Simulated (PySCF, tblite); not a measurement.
**CH9N2+, an ion with solvent molecules as drawn: NMR shifts, interaction energy, spin-spin couplings and core binding energies**

What NMR shifts, interaction energy, spin-spin couplings and core binding energies should one expect for `[NH4+]` with `CN`?

Computed with tblite 0.8.0 and PySCF 2.14.0; each step states its level. No surroundings beyond the atoms listed, unless a continuum is named. Atoms count from 0, parts from 1.

## 1. Starting point

12 atoms, charge 1, multiplicity 1; geometry: rigid parts in contact. Parts: 1 = atoms 0–4, `[NH4+]`, charge 1; 2 = atoms 5–11, `CN`, charge 0.

## 2. Bringing the parts together with GFN2-xTB

Job settings and geometry (Å):

```
{"job": {"kind": "dock", "xc": "GFN2-xTB", "basis": "xTB"}, "charge": 1, "multiplicity": 1, "parts": [{"atoms": "0-4", "charge": 1, "multiplicity": 1}, {"atoms": "5-11", "charge": 0, "multiplicity": 1}]}
N      0.000200    -0.000068    -0.000302
H     -0.569058     0.636413     0.574884
H      0.633093     0.550419    -0.597505
H      0.554126    -0.613396     0.613811
H     -0.618361    -0.573369    -0.590889
C     -0.157044    -0.089893    -3.021002
N     -1.403979     0.168121    -2.322281
H      0.255053    -1.031767    -2.660294
H     -0.252740    -0.149782    -4.114914
H      0.545756     0.707117    -2.781029
H     -1.805948     1.045829    -2.634993
H     -2.076304    -0.565021    -2.522656
```

With the program's defaults for keys left out, this is: GFN2-xTB search for minima from random contacts, gas phase.

Command:

```sh
OMP_NUM_THREADS=1 python cluster_run.py task.json out
```

One launch serves the whole session: the jobs run in the order shown.

The program printed:

```text
step      E/eV     max force
  0    -329.44733    0.851
  1    -329.46814    0.581
  2    -329.48581    0.550
  3    -329.50926    0.449
  4    -329.52357    0.438
  5    -329.54197    0.415
  6    -329.56696    0.616
  7    -329.62275    0.921
  8    -329.66873    1.161
  9    -329.72839    1.066
 10    -329.86647    1.067
 11    -329.94124    0.655
 12    -330.00771    0.466
 13    -330.04951    0.461
 14    -330.07852    0.503
 15    -330.08707    0.752
 16    -330.10925    0.344
 17    -330.11776    0.241
 18    -330.13018    0.247
 19    -330.13672    0.247
 20    -330.14345    0.215
 21    -330.15147    0.236
 22    -330.16384    0.309
 23    -330.17511    0.302
 24    -330.18212    0.226
 25    -330.18588    0.162
 26    -330.18962    0.144
 27    -330.19351    0.193
 28    -330.19643    0.182
 29    -330.19844    0.130
 30    -330.20031    0.139
 31    -330.20243    0.130
 32    -330.20490    0.122
 33    -330.20701    0.100
 34    -330.20863    0.100
 35    -330.20987    0.110
 36    -330.21086    0.085
 37    -330.21156    0.064
 38    -330.21224    0.068
 39    -330.21305    0.079
 40    -330.21406    0.103
 41    -330.21521    0.104
 42    -330.21640    0.082
 43    -330.21747    0.081
 44    -330.21844    0.103
 45    -330.21940    0.137
 46    -330.22032    0.120
 47    -330.22107    0.071
 48    -330.22168    0.072
 49    -330.22230    0.071
 50    -330.22303    0.090
 51    -330.22374    0.074
 52    -330.22417    0.042
 53    -330.22435    0.031
 54    -330.22444    0.024
 55    -330.22450    0.019
 56    -330.22456    0.017
 57    -330.22460    0.014

distinct minima (kcal/mol above the one taken): 0.00
binding energy -33.553 kcal/mol
```

Relaxation path:

| step | energy from step 0 (eV) | largest force (eV/Å) |
| --- | --- | --- |
| 0 | 0.0000 | 0.8509 |
| 2 | -0.0385 | 0.5505 |
| 4 | -0.0762 | 0.4381 |
| 6 | -0.1196 | 0.6157 |
| 8 | -0.2214 | 1.1612 |
| 10 | -0.4191 | 1.0675 |
| 12 | -0.5604 | 0.4658 |
| 14 | -0.6312 | 0.5021 |
| 16 | -0.6619 | 0.3444 |
| 18 | -0.6828 | 0.2476 |
| 20 | -0.6961 | 0.2145 |
| 22 | -0.7165 | 0.3091 |
| 24 | -0.7348 | 0.2261 |
| 26 | -0.7423 | 0.1449 |
| 28 | -0.7491 | 0.1819 |
| 30 | -0.7530 | 0.1390 |
| 32 | -0.7576 | 0.1217 |
| 34 | -0.7613 | 0.0999 |
| 36 | -0.7635 | 0.0847 |
| 38 | -0.7649 | 0.0678 |
| 40 | -0.7667 | 0.1034 |
| 42 | -0.7691 | 0.0820 |
| 44 | -0.7711 | 0.1032 |
| 46 | -0.7730 | 0.1209 |
| 48 | -0.7743 | 0.0723 |
| 50 | -0.7757 | 0.0902 |
| 52 | -0.7768 | 0.0417 |
| 54 | -0.7771 | 0.0238 |
| 56 | -0.7772 | 0.0175 |
| 57 | -0.7773 | 0.0140 |

Close pairs (by a distance rule), those that changed most:

| bond | before (Å) | after (Å) | change (Å) |
| --- | --- | --- | --- |
| H4–N6 | 2.041 | 1.183 | -0.858 |
| N0–H4 | 1.030 | 1.422 | +0.392 |
| C5–N6 | 1.452 | 1.476 | +0.024 |
| N0–H3 | 1.030 | 1.016 | -0.014 |
| N0–H2 | 1.030 | 1.016 | -0.014 |
| N0–H1 | 1.030 | 1.016 | -0.014 |
| C5–H8 | 1.100 | 1.089 | -0.011 |
| N6–H10 | 1.015 | 1.022 | +0.007 |

Bonds of the start that broke: N0–H4.

Contacts between the parts in the structure taken on (a selection, picked against the atoms' radii; other short pairs can be missing):

| atoms | distance (Å) | kind (by distance and angle) | angle (°) |
| --- | --- | --- | --- |
| H4···N6 | 1.18 | inside the van der Waals sum | – |

## 3. Relaxing the molecule at PBE0-D3(BJ)/def2-SVPD

Job settings and geometry (Å):

```
{"job": {"xc": "PBE0", "basis": "def2-SVPD", "d3": "d3bj", "grid": 2, "kind": "geom", "shake": 0.01}, "charge": 1, "multiplicity": 1, "parts": [{"atoms": "0-4", "charge": 1, "multiplicity": 1}, {"atoms": "5-11", "charge": 0, "multiplicity": 1}]}
N     -0.029991     0.098256     0.152484
H     -0.626562     0.626001     0.817092
H      0.829517     0.589575     0.083198
H      0.141265    -0.806631     0.515155
H     -0.683533     0.066507    -1.135370
C     -0.150174    -0.138988    -3.239603
N     -1.168739     0.029463    -2.196477
H      0.409543    -1.065223    -3.065968
H     -0.589558    -0.175060    -4.212194
H      0.552696     0.683494    -3.188779
H     -1.705793     0.893642    -2.349574
H     -1.835387    -0.744018    -2.220132
```

The program printed:

```text
step   0  E = -152.53012372  max force = 0.033672
step   1  E = -152.53377007  max force = 0.004115
step   2  E = -152.53388609  max force = 0.002997
step   3  E = -152.53401575  max force = 0.000696
step   4  E = -152.53405313  max force = 0.000464
step   5  E = -152.53408084  max force = 0.000954
step   6  E = -152.53408983  max force = 0.000467
step   7  E = -152.53409462  max force = 0.000355
optimisation converged
```

Run time: 49 s. Hardware: 1 thread of Arm Neoverse V1, shared host; peak memory 0.58 GiB.

Relaxation path:

| step | energy from step 0 (eV) | largest force component (eV/Å) |
| --- | --- | --- |
| 0 | 0.0000 | 1.7315 |
| 1 | -0.0992 | 0.2116 |
| 2 | -0.1024 | 0.1541 |
| 3 | -0.1059 | 0.0358 |
| 4 | -0.1069 | 0.0239 |
| 5 | -0.1077 | 0.0491 |
| 6 | -0.1079 | 0.0240 |
| 7 | -0.1081 | 0.0183 |

Close pairs (by a distance rule), those that changed most:

| bond | before (Å) | after (Å) | change (Å) |
| --- | --- | --- | --- |
| H4–N6 | 1.167 | 1.108 | -0.059 |
| N0–H3 | 0.990 | 1.020 | +0.030 |
| N0–H2 | 0.992 | 1.020 | +0.027 |
| C5–H8 | 1.068 | 1.095 | +0.027 |
| N0–H1 | 1.037 | 1.020 | -0.017 |
| C5–N6 | 1.468 | 1.481 | +0.013 |
| C5–H9 | 1.083 | 1.095 | +0.012 |
| N6–H10 | 1.029 | 1.022 | -0.006 |

The final coordinates are the input of the step that follows.

| at the end point | value |
| --- | --- |
| point group (found at 0.08 Å tolerance) | C1 |
| rotational constants (GHz, main isotopes) | 23.662, 4.225, 3.818 |

Contacts at the end point (a selection, picked against the atoms' radii; other short pairs can be missing):

| atoms | distance (Å) | kind (by distance and angle) | angle (°) |
| --- | --- | --- | --- |
| H4···N6 | 1.11 | bonding distance | – |

Against the parts relaxed at this level the binding energy is -37.70 kcal/mol, without counterpoise. A hydrogen has moved between the parts, so this holds the energy of that transfer.

## 4. NMR shieldings: PBE0/pcSseg-2

Job settings and geometry (Å):

```
{"job": {"kind": "nmr", "xc": "PBE0", "basis": "pcSseg-2"}, "charge": 1, "multiplicity": 1, "parts": [{"atoms": "0-4", "charge": 1, "multiplicity": 1}, {"atoms": "5-11", "charge": 0, "multiplicity": 1}]}
N      0.016493    -0.137680     0.174148
H     -0.502065     0.235052     0.969578
H      0.943459     0.285034     0.219837
H      0.149753    -1.130419     0.366227
H     -0.745525     0.123061    -1.220571
C     -0.224042     0.234652    -3.296909
N     -1.225754     0.279650    -2.207102
H      0.307768    -0.721394    -3.247242
H     -0.716746     0.333202    -4.269556
H      0.486629     1.056123    -3.158358
H     -1.717545     1.175933    -2.189131
H     -1.938151    -0.443960    -2.327378
```

Method: GIAO PBE0/pcSseg-2 NMR shielding, non-relativistic, gas phase.

The program printed:

```text
coarse grid: 8792 points
cycle   1  E = -152.6718252285  dE =  1.488e-01  |g| = 3.169e-01  |ddm| = 1.917e+00
cycle   2  E = -152.6669712984  dE =  4.854e-03  |g| = 3.615e-01  |ddm| = 3.497e-01
cycle   3  E = -152.6938474819  dE = -2.688e-02  |g| = 4.605e-02  |ddm| = 1.990e-01
cycle   4  E = -152.6942272492  dE = -3.798e-04  |g| = 1.327e-02  |ddm| = 2.648e-02
cycle   5  E = -152.6942628845  dE = -3.564e-05  |g| = 3.966e-03  |ddm| = 9.316e-03
cycle   6  E = -152.6942663913  dE = -3.507e-06  |g| = 5.960e-04  |ddm| = 2.032e-03
final grid: 81544 points
cycle   7  E = -152.6934815407  dE = -8.292e-05  |g| = 8.748e-03  |ddm| = 2.509e-02
cycle   8  E = -152.6934750051  dE =  6.536e-06  |g| = 1.054e-02  |ddm| = 9.135e-03
cycle   9  E = -152.6934976365  dE = -2.263e-05  |g| = 5.131e-04  |ddm| = 4.974e-03
cycle  10  E = -152.6934976789  dE = -4.248e-08  |g| = 2.572e-04  |ddm| = 3.881e-04
cycle  11  E = -152.6934976930  dE = -1.407e-08  |g| = 5.043e-05  |ddm| = 1.509e-04
cycle  12  E = -152.6934976934  dE = -4.307e-10  |g| = 1.806e-05  |ddm| = 2.922e-05
converged SCF energy = -152.6934976934

GIAO shielding tensors (ppm)
atom      isotropic    diamagn.    paramagn.     s11        s22        s33       span
  0 N      242.701     316.639     -73.938    237.208    243.042    247.853     10.645
  1 H       29.814      31.610      -1.796     24.465     24.764     40.212     15.747
  2 H       29.694      32.067      -2.373     24.055     25.373     39.653     15.598
  3 H       29.845      31.674      -1.829     24.313     25.160     40.063     15.750
  4 H       14.279      23.860      -9.581     -0.539      1.324     42.054     42.593
  5 C      156.734     237.249     -80.514    141.874    142.239    186.090     44.217
  6 N      214.904     314.677     -99.773    205.227    216.904    222.580     17.353
  7 H       28.523      27.462       1.062     24.510     26.745     34.315      9.806
  8 H       28.303      22.664       5.639     23.992     26.101     34.816     10.825
  9 H       28.524      27.376       1.148     24.566     26.529     34.478      9.912
 10 H       27.944      28.659      -0.715     21.843     24.497     37.493     15.649
 11 H       28.000      28.498      -0.498     21.934     24.536     37.530     15.595

== part 1 alone, relaxed ==
coarse grid: 3544 points
cycle   1  E = -56.8531607067  dE =  2.237e-01  |g| = 1.228e-01  |ddm| = 1.172e+00
cycle   2  E = -56.8585149889  dE = -5.354e-03  |g| = 2.756e-02  |ddm| = 1.150e-01
cycle   3  E = -56.8585038008  dE =  1.119e-05  |g| = 2.998e-02  |ddm| = 2.218e-02
cycle   4  E = -56.8586725457  dE = -1.687e-04  |g| = 2.964e-04  |ddm| = 1.073e-02
cycle   5  E = -56.8586725659  dE = -2.019e-08  |g| = 3.805e-05  |ddm| = 3.807e-04
final grid: 32480 points
cycle   6  E = -56.8565823853  dE = -2.782e-05  |g| = 6.462e-03  |ddm| = 8.457e-03
cycle   7  E = -56.8565794418  dE =  2.943e-06  |g| = 7.680e-03  |ddm| = 5.025e-03
cycle   8  E = -56.8565904967  dE = -1.105e-05  |g| = 6.728e-05  |ddm| = 2.732e-03
cycle   9  E = -56.8565904975  dE = -7.952e-10  |g| = 2.861e-06  |ddm| = 3.399e-05
converged SCF energy = -56.8565904975

GIAO shielding tensors (ppm)
atom      isotropic    diamagn.    paramagn.     s11        s22        s33       span
  0 N      234.561     308.605     -74.045    234.559    234.561    234.562      0.003
  1 H       26.377      25.968       0.408     20.933     20.933     37.264     16.330
  2 H       26.377      25.968       0.408     20.933     20.933     37.263     16.330
  3 H       26.377      25.968       0.408     20.933     20.933     37.264     16.330
  4 H       26.377      25.969       0.408     20.933     20.933     37.264     16.330

== part 2 alone, relaxed ==
coarse grid: 5248 points
cycle   1  E = -95.7516209366  dE = -2.378e-02  |g| = 3.416e-01  |ddm| = 1.523e+00
cycle   2  E = -95.7364294233  dE =  1.519e-02  |g| = 4.404e-01  |ddm| = 5.627e-01
cycle   3  E = -95.7791784744  dE = -4.275e-02  |g| = 3.341e-02  |ddm| = 3.026e-01
cycle   4  E = -95.7793586807  dE = -1.802e-04  |g| = 1.274e-02  |ddm| = 2.218e-02
cycle   5  E = -95.7793911794  dE = -3.250e-05  |g| = 3.533e-03  |ddm| = 8.082e-03
cycle   6  E = -95.7793939292  dE = -2.750e-06  |g| = 2.857e-04  |ddm| = 1.989e-03
final grid: 49064 points
cycle   7  E = -95.7802596290  dE = -4.114e-05  |g| = 5.863e-03  |ddm| = 2.065e-02
cycle   8  E = -95.7802557058  dE =  3.923e-06  |g| = 7.256e-03  |ddm| = 7.512e-03
cycle   9  E = -95.7802675687  dE = -1.186e-05  |g| = 4.854e-04  |ddm| = 4.171e-03
cycle  10  E = -95.7802676084  dE = -3.962e-08  |g| = 2.132e-04  |ddm| = 3.885e-04
cycle  11  E = -95.7802676178  dE = -9.385e-09  |g| = 2.897e-05  |ddm| = 1.177e-04
cycle  12  E = -95.7802676179  dE = -1.888e-10  |g| = 3.202e-06  |ddm| = 2.219e-05
converged SCF energy = -95.7802676179

GIAO shielding tensors (ppm)
atom      isotropic    diamagn.    paramagn.     s11        s22        s33       span
  0 C      152.194     239.031     -86.836    129.924    142.348    184.311     54.387
  1 N      244.521     313.504     -68.983    210.289    248.220    275.054     64.764
  2 H       28.844      29.094      -0.251     24.961     27.208     34.362      9.401
  3 H       28.589      29.370      -0.781     23.626     26.814     35.326     11.700
  4 H       28.844      29.090      -0.247     24.962     27.208     34.362      9.400
  5 H       31.267      31.356      -0.090     24.224     28.884     40.692     16.468
  6 H       31.267      31.361      -0.095     24.224     28.884     40.692     16.468
```

It took 31 s on 1 thread of Arm Neoverse V1, shared host; peak memory 0.81 GiB.

No reference compound was run at this level, so shieldings alone are listed. Each atom is listed at this fixed geometry, with no averaging over motion; a spectrum would average atoms that exchange fast.

| atoms | σ (ppm) |
| --- | --- |
| C5 | 156.7 |
| H4 | 14.28 |
| H10 | 27.94 |
| H11 | 28.00 |
| H8 | 28.30 |
| H7 | 28.52 |
| H9 | 28.52 |
| H2 | 29.69 |
| H1 | 29.81 |
| H3 | 29.85 |
| N6 | 214.9 |
| N0 | 242.7 |

Charges from the same density, by scheme (e):

| atoms | Mulliken | IAO | Hirshfeld | ESP fit |
| --- | --- | --- | --- | --- |
| N0 | -0.40 | -0.69 | -0.20 | -0.91 |
| C5 | 0.02 | -0.34 | -0.02 | -0.14 |
| N6 | -0.07 | -0.37 | -0.03 | -0.29 |

Mayer bond orders: C5–N6 0.90.

## 5. Counterpoise and decomposition: wB97M-D3(BJ)/def2-TZVPD

Settings changed since step 4:

```diff
@@ -1,2 +1,2 @@
-{"job": {"kind": "nmr", "xc": "PBE0", "basis": "pcSseg-2"}, "charge": 1, "multiplicity": 1, "parts": [{"atoms": "0-4", "charge": 1, "multiplicity": 1}, {"atoms": "5-11", "charge": 0, "multiplicity": 1}]}
+{"job": {"kind": "inter", "xc": "wB97M-D3(BJ)", "basis": "def2-TZVPD", "pairs": false}, "charge": 1, "multiplicity": 1, "parts": [{"atoms": "0-4", "charge": 1, "multiplicity": 1}, {"atoms": "5-11", "charge": 0, "multiplicity": 1}]}
 N      0.016493    -0.137680     0.174148
```

With the program's defaults for keys left out, this is: wB97M-D3(BJ)/def2-TZVPD interaction energy, counterpoise and uncorrected, gas phase.

The program printed:

```text
part 1, own basis, geometry of the cluster
coarse grid: 15008 points
cycle   1  E = -56.8093461952  dE =  9.269e-02  |g| = 2.039e-01  |ddm| = 1.166e+00
cycle   2  E = -56.8211111478  dE = -1.176e-02  |g| = 1.448e-01  |ddm| = 2.266e-01
cycle   3  E = -56.8249719392  dE = -3.861e-03  |g| = 4.170e-02  |ddm| = 7.724e-02
cycle   4  E = -56.8253588747  dE = -3.869e-04  |g| = 2.410e-03  |ddm| = 2.076e-02
cycle   5  E = -56.8253612150  dE = -2.340e-06  |g| = 3.605e-04  |ddm| = 5.349e-03
final grid: 32480 points
cycle   6  E = -56.8253547570  dE = -7.405e-08  |g| = 2.162e-04  |ddm| = 1.286e-03
cycle   7  E = -56.8253547615  dE = -4.500e-09  |g| = 2.273e-04  |ddm| = 2.924e-04
cycle   8  E = -56.8253547713  dE = -9.836e-09  |g| = 1.704e-05  |ddm| = 9.644e-05
cycle   9  E = -56.8253547716  dE = -2.175e-10  |g| = 1.092e-06  |ddm| = 5.399e-05
converged SCF energy = -56.8253547716

part 2, own basis, geometry of the cluster
coarse grid: 22664 points
cycle   1  E = -95.8921981185  dE = -2.632e-02  |g| = 2.674e-01  |ddm| = 1.752e+00
cycle   2  E = -95.9001485521  dE = -7.950e-03  |g| = 2.290e-01  |ddm| = 7.637e-01
cycle   3  E = -95.9100227192  dE = -9.874e-03  |g| = 2.669e-02  |ddm| = 2.162e-01
cycle   4  E = -95.9101909076  dE = -1.682e-04  |g| = 6.159e-03  |ddm| = 5.750e-02
cycle   5  E = -95.9102048400  dE = -1.393e-05  |g| = 1.534e-03  |ddm| = 2.046e-02
cycle   6  E = -95.9102058928  dE = -1.053e-06  |g| = 6.310e-04  |ddm| = 6.750e-03
final grid: 49064 points
cycle   7  E = -95.9101610991  dE = -1.452e-07  |g| = 3.708e-04  |ddm| = 4.386e-03
cycle   8  E = -95.9101611301  dE = -3.107e-08  |g| = 2.882e-04  |ddm| = 1.526e-03
cycle   9  E = -95.9101611497  dE = -1.958e-08  |g| = 4.034e-05  |ddm| = 3.505e-04
cycle  10  E = -95.9101611519  dE = -2.141e-09  |g| = 2.625e-05  |ddm| = 5.419e-04
cycle  11  E = -95.9101611522  dE = -3.008e-10  |g| = 4.090e-06  |ddm| = 1.482e-04
converged SCF energy = -95.9101611522

part 1, own basis, relaxed alone
coarse grid: 15008 points
cycle   1  E = -56.9068920826  dE =  2.619e-01  |g| = 2.307e-01  |ddm| = 1.191e+00
cycle   2  E = -56.9207658880  dE = -1.387e-02  |g| = 1.625e-01  |ddm| = 2.218e-01
cycle   3  E = -56.9252911507  dE = -4.525e-03  |g| = 2.586e-02  |ddm| = 7.850e-02
cycle   4  E = -56.9254465668  dE = -1.554e-04  |g| = 2.304e-03  |ddm| = 1.489e-02
cycle   5  E = -56.9254481173  dE = -1.550e-06  |g| = 2.204e-04  |ddm| = 4.339e-03
final grid: 32480 points
cycle   6  E = -56.9254439798  dE = -3.057e-08  |g| = 9.421e-05  |ddm| = 1.173e-03
cycle   7  E = -56.9254439820  dE = -2.226e-09  |g| = 7.432e-05  |ddm| = 2.446e-04
cycle   8  E = -56.9254439830  dE = -9.623e-10  |g| = 9.087e-06  |ddm| = 4.889e-05
converged SCF energy = -56.9254439830

part 2, own basis, relaxed alone
coarse grid: 22664 points
cycle   1  E = -95.8934280880  dE =  1.579e-02  |g| = 2.660e-01  |ddm| = 1.745e+00
cycle   2  E = -95.9015456697  dE = -8.118e-03  |g| = 2.241e-01  |ddm| = 7.212e-01
cycle   3  E = -95.9109416398  dE = -9.396e-03  |g| = 2.612e-02  |ddm| = 2.001e-01
cycle   4  E = -95.9111048276  dE = -1.632e-04  |g| = 5.960e-03  |ddm| = 5.749e-02
cycle   5  E = -95.9111181401  dE = -1.331e-05  |g| = 1.302e-03  |ddm| = 2.057e-02
cycle   6  E = -95.9111190257  dE = -8.856e-07  |g| = 5.649e-04  |ddm| = 7.137e-03
final grid: 49064 points
cycle   7  E = -95.9111029401  dE = -1.147e-07  |g| = 3.317e-04  |ddm| = 4.645e-03
cycle   8  E = -95.9111029640  dE = -2.390e-08  |g| = 2.585e-04  |ddm| = 1.354e-03
cycle   9  E = -95.9111029795  dE = -1.542e-08  |g| = 3.405e-05  |ddm| = 2.996e-04
cycle  10  E = -95.9111029810  dE = -1.572e-09  |g| = 2.136e-05  |ddm| = 4.762e-04
cycle  11  E = -95.9111029812  dE = -1.797e-10  |g| = 3.218e-06  |ddm| = 1.086e-04
converged SCF energy = -95.9111029812

cluster
final grid: 81544 points
cycle   1  E = -152.8747976270  dE = -2.037e-01  |g| = 1.799e-01  |ddm| = 1.801e+00
cycle   2  E = -152.8874959760  dE = -1.270e-02  |g| = 7.963e-02  |ddm| = 4.122e-01
cycle   3  E = -152.8891188710  dE = -1.623e-03  |g| = 3.095e-02  |ddm| = 1.134e-01
cycle   4  E = -152.8894211463  dE = -3.023e-04  |g| = 1.274e-02  |ddm| = 6.714e-02
cycle   5  E = -152.8894623389  dE = -4.119e-05  |g| = 1.376e-03  |ddm| = 2.542e-02
cycle   6  E = -152.8894628795  dE = -5.406e-07  |g| = 8.118e-04  |ddm| = 4.217e-03
cycle   7  E = -152.8894630237  dE = -1.442e-07  |g| = 1.070e-04  |ddm| = 1.213e-03
cycle   8  E = -152.8894630277  dE = -4.006e-09  |g| = 3.342e-05  |ddm| = 3.210e-04
cycle   9  E = -152.8894630281  dE = -3.162e-10  |g| = 9.662e-06  |ddm| = 8.665e-05
converged SCF energy = -152.8894630281

part 1 in the basis of the cluster
final grid: 81544 points
cycle   1  E = -56.8254993481  dE = -1.530e-04  |g| = 2.072e-03  |ddm| = 5.360e-01
cycle   2  E = -56.8255008939  dE = -1.546e-06  |g| = 2.775e-04  |ddm| = 6.425e-02
cycle   3  E = -56.8255009269  dE = -3.302e-08  |g| = 1.060e-04  |ddm| = 8.066e-03
cycle   4  E = -56.8255009290  dE = -2.119e-09  |g| = 3.543e-05  |ddm| = 1.354e-04
cycle   5  E = -56.8255009293  dE = -2.640e-10  |g| = 1.540e-06  |ddm| = 9.423e-05
converged SCF energy = -56.8255009293

part 2 in the basis of the cluster
final grid: 81544 points
cycle   1  E = -95.9103823081  dE = -2.239e-04  |g| = 3.228e-03  |ddm| = 1.240e+00
cycle   2  E = -95.9103902431  dE = -7.935e-06  |g| = 7.335e-04  |ddm| = 1.989e-01
cycle   3  E = -95.9103907582  dE = -5.152e-07  |g| = 4.617e-04  |ddm| = 4.285e-02
cycle   4  E = -95.9103908066  dE = -4.837e-08  |g| = 6.449e-05  |ddm| = 2.587e-03
cycle   5  E = -95.9103908116  dE = -4.993e-09  |g| = 1.536e-05  |ddm| = 1.801e-03
cycle   6  E = -95.9103908117  dE = -1.422e-10  |g| = 7.007e-06  |ddm| = 1.107e-04
converged SCF energy = -95.9103908117

Interaction energy (kcal/mol)
  counterpoise      -97.957
  uncorrected       -98.199
  dispersion part    -1.589
  deformation        63.212
  binding           -34.745

Decomposition of the uncorrected value (kcal/mol)
  electrostatic     -62.326
  Pauli             102.755
  orbital          -137.039
  dispersion         -1.589

Charge of each part in the cluster: 0.671 0.329
```

Wall time 64 s (1 thread of Arm Neoverse V1, shared host); peak memory 0.61 GiB.

Contacts at this geometry (a selection, picked against the atoms' radii; other short pairs can be missing):

| atoms | distance (Å) | kind (by distance and angle) | angle (°) |
| --- | --- | --- | --- |
| H4···N6 | 1.11 | bonding distance | – |

The decomposition goes in steps from the parts' own densities: electrostatics between them unchanged, then the rise on making their orbitals orthogonal (called Pauli here; it holds the exchange-correlation between the parts too, so it can be small or negative at long range), then orbital relaxation, then the dispersion term. Charges of the parts share the cluster's density out in proportion to the parts' own densities.

The SCF energies in the log hold no dispersion term; the tabulated energies do.

The parts:

| part | SMILES | deformation (kcal/mol) | HOMO alone (eV) | charge in the cluster (e) |
| --- | --- | --- | --- | --- |
| 1 | [NH4+] | 62.62 | -25.28 | 0.671 |
| 2 | CN | 0.59 | -9.31 | 0.329 |

0.72 electrons are displaced on forming the cluster; the change lies nearest to H4 19 %; N0 16 %; N6 10 %; 4 H atoms about 7 % each.

At this geometry H4 has moved to N6 of another part (1.11 Å), so this energy is mostly that of cutting a chemical bond between strained fragments, not an intermolecular interaction.

(Continued in part 2 of 3.)
